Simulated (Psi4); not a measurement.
# MgCl2 (SMILES [Cl][Mg][Cl]) at HSE06/cc-pVTZ

What is the energy change on altering one bond length of MgCl2 at HSE06/cc-pVTZ? 

Program for the calculation: Psi4 1.11.

## 1. The system as given

MgCl2 has 3 atoms, charge 0, and is taken as a singlet. SMILES: `[Cl][Mg][Cl]`. The coordinates come from a PBE0-D4/def2-TZVP relaxation.

Bond lengths: Cl1–Mg2 2.169 Å, Mg2–Cl3 2.169 Å. Angles: Cl1–Mg2–Cl3 179.9°.

## 2. Energy and gradient at HSE06/cc-pVTZ

Contents of calc.py:

```python
import psi4

psi4.set_memory('1600 MB')
psi4.set_num_threads(1)
psi4.core.set_output_file('psi4.out', False)

mol = psi4.geometry("""
0 1
Cl     0.464200     2.042800     0.469200
Mg    -0.005100    -0.021200    -0.004700
Cl    -0.470100    -2.086400    -0.477600
symmetry c1
""")

psi4.set_options(dict(puream=True, e_convergence=1e-09, d_convergence=1e-08, scf_type='pk', dft_radial_points=99, dft_spherical_points=590))

e_tot, wfn = psi4.gradient('hse06/cc-pVTZ', molecule=mol, return_wfn=True)
psi4.oeprop(wfn, 'LOWDIN_CHARGES', 'MAYER_INDICES', 'QUADRUPOLE', title='HSE06')
print('gradient / Eh bohr^-1')
print(e_tot.np.round(6))
print(f'energy = {wfn.energy():.10f} Eh')
```

Started as:

```
$ python calc.py
```

psi4.out:

```text
[...]
  Running in c1 symmetry.
[...]
  Nuclear repulsion =  134.789972260896889
[...]
  Multiplicity = 1
[...]
  Nalpha       = 23
  Nbeta        = 23
[...]
    Number of basis functions: 102
[...]
   @RKS iter   1: -1120.21055597602572   -3.40406e-01   4.71369e-03 DIIS/ADIIS
[...]
   @RKS iter   8: -1120.32312122762210   -2.19643e-10   7.92533e-09 DIIS
[...]
    Orbital Energies [Eh]
    ---------------------
    Doubly Occupied:
       1A   -101.694574     2A   -101.694573     3A    -46.995926
       4A     -9.492119     5A     -9.492117     6A     -7.221346
       7A     -7.221344     8A     -7.219024     9A     -7.219024
      10A     -7.219023    11A     -7.219023    12A     -3.201571
      13A     -1.927056    14A     -1.927056    15A     -1.921352
      16A     -0.795204    17A     -0.791497    18A     -0.369908
      19A     -0.344418    20A     -0.319208    21A     -0.319208
      22A     -0.314795    23A     -0.314795
[...]
  @RKS Final Energy: -1120.32312122762210
   => Energetics <=
    Nuclear Repulsion Energy =            134.7899722608968887
    One-Electron Energy =               -1820.1024048054018749
    Two-Electron Energy =                 620.6223786667129616
    DFT Exchange-Correlation Energy =     -55.6330673498301351
    Empirical Dispersion Energy =           0.0000000000000000
    VV10 Nonlocal Energy =                  0.0000000000000000
    Total Energy =                      -1120.3231212276223232
[...]
  -Total Gradient:
     Atom            X                  Y                   Z
    ------   -----------------  -----------------  -----------------
       1       -0.000261093899    -0.001009401356     0.000000000000
       2       -0.000032532717     0.000008424312     0.000000000000
       3        0.000293832607     0.001000920590    -0.000000000000
[...]
 Multipole Moments:
 ------------------------------------------------------------------------------------
     Multipole            Electronic (a.u.)      Nuclear  (a.u.)        Total (a.u.)
 ------------------------------------------------------------------------------------
 L = 1.  Multiply by 2.5417464519 to convert [e a0] to [Debye]
 Dipole X            :         -0.0032198           -0.0010543           -0.0042741
 Dipole Y            :          0.0008858            0.0002905            0.0011763
 Dipole Z            :          0.0000000            0.0000000            0.0000000
 Magnitude           :                                                    0.0044330
 L = 2.  Multiply by 1.3450342976 to convert [e a0^2] to [Debye ang]
 Quadrupole XX       :        -65.9928351           40.4462483          -25.5465867
 Quadrupole XY       :       -149.7245900          146.5231216           -3.2014685
[...]
```

On the terminal:

```text
gradient / Eh bohr^-1
[[-2.610e-04 -1.009e-03  0.000e+00]
 [-3.300e-05  8.000e-06  0.000e+00]
 [ 2.940e-04  1.001e-03 -0.000e+00]]
energy = -1120.3231212276 Eh
```

Wall time 2.4 min (1 thread of AMD EPYC 7B13 (Zen 3), shared host); peak memory 1.1 GiB.

## 3. The distorted shape at the same level

Contents of input.dat:

```
memory 1600 mb

molecule system {
  0 1
  Cl     0.533941     2.352539     0.540126
  Mg     0.064641     0.288539     0.066226
  Cl    -0.470100    -2.086400    -0.477600
  symmetry c1
}

set globals {
  basis                cc-pVTZ
  puream               true
  e_convergence        1e-09
  d_convergence        1e-08
  scf_type             pk
  dft_radial_points    99
  dft_spherical_points 590
}

E, wfn = gradient('hse06', return_wfn=True)
oeprop(wfn, 'DIPOLE', 'MAYER_INDICES', 'LOWDIN_CHARGES', title='HSE06')
print_variables()
```

Started as:

```
$ psi4 -i input.dat -o output.dat -n 1
```

output.dat:

```text
[...]
  Running in c1 symmetry.
[...]
  Nuclear repulsion =  125.839964478318478
[...]
  Multiplicity = 1
[...]
  Nalpha       = 23
  Nbeta        = 23
[...]
    Number of basis functions: 102
[...]
   @RKS iter   1: -1120.19225191125747   -3.92057e-01   4.65802e-03 ADIIS/DIIS
[...]
   @RKS iter  10: -1120.30660930132831   -5.36602e-11   3.48316e-09 DIIS
[...]
    Orbital Energies [Eh]
    ---------------------
    Doubly Occupied:
       1A   -101.705830     2A   -101.682080     3A    -47.028324
       4A     -9.503175     5A     -9.477129     6A     -7.232545
       7A     -7.230019     8A     -7.230019     9A     -7.207335
      10A     -7.203811    11A     -7.203811    12A     -3.228608
      13A     -1.954348    14A     -1.954348    15A     -1.947646
      16A     -0.803755    17A     -0.766261    18A     -0.371545
      19A     -0.327412    20A     -0.326896    21A     -0.326896
      22A     -0.292641    23A     -0.292641
[...]
  @RKS Final Energy: -1120.30660930132831
   => Energetics <=
    Nuclear Repulsion Energy =            125.8399644783184783
    One-Electron Energy =               -1802.0710250439676656
    Two-Electron Energy =                 611.5168965051044552
    DFT Exchange-Correlation Energy =     -55.5924452407834551
    Empirical Dispersion Energy =           0.0000000000000000
    VV10 Nonlocal Energy =                  0.0000000000000000
    Total Energy =                      -1120.3066093013280806
[...]
  -Total Gradient:
     Atom            X                  Y                   Z
    ------   -----------------  -----------------  -----------------
       1        0.000318154799     0.001085937013    -0.000000000000
       2        0.011351268983     0.041418025720     0.000000000000
       3       -0.011673064826    -0.042518045445    -0.000000000000
[...]
 Multipole Moments:
 ------------------------------------------------------------------------------------
     Multipole            Electronic (a.u.)      Nuclear  (a.u.)        Total (a.u.)
 ------------------------------------------------------------------------------------
 L = 1.  Multiply by 2.5417464519 to convert [e a0] to [Debye]
 Dipole X            :          0.1181015            0.0195578            0.1376593
 Dipole Y            :          0.4417457            0.0752720            0.5170177
 Dipole Z            :          0.0000000           -0.0000000            0.0000000
 Magnitude           :                                                    0.5350303
[...]
```

It took 2.4 min on 1 thread of AMD EPYC 7B13 (Zen 3), shared host; peak memory 1.1 GiB.

## 4. Outcome

Level: HSE06/cc-pVTZ.

```
                                                           quantity           value
                                          first shape: total energy  -1120.32312 Eh
                                         first shape: dipole moment          0.01 D
                                           first shape: HOMO energy        -8.57 eV
                                           first shape: LUMO energy        -2.10 eV
                                         first shape: HOMO–LUMO gap         6.46 eV
                              first shape: largest force on an atom      0.054 eV/Å
                                      distorted shape: total energy  -1120.30661 Eh
                                     distorted shape: dipole moment          1.36 D
                                       distorted shape: HOMO energy        -7.96 eV
                                       distorted shape: LUMO energy        -2.71 eV
                                     distorted shape: HOMO–LUMO gap         5.25 eV
                          distorted shape: largest force on an atom      2.267 eV/Å
energy change with the Mg2–Cl3 bond stretched from 2.169 to 2.494 Å        0.449 eV
```

In words: With the Mg2–Cl3 bond stretched from 2.169 to 2.494 Å the energy rises by 0.45 eV (10.4 kcal/mol). The first shape isn't relaxed at this level, so the change isn't measured from a minimum.
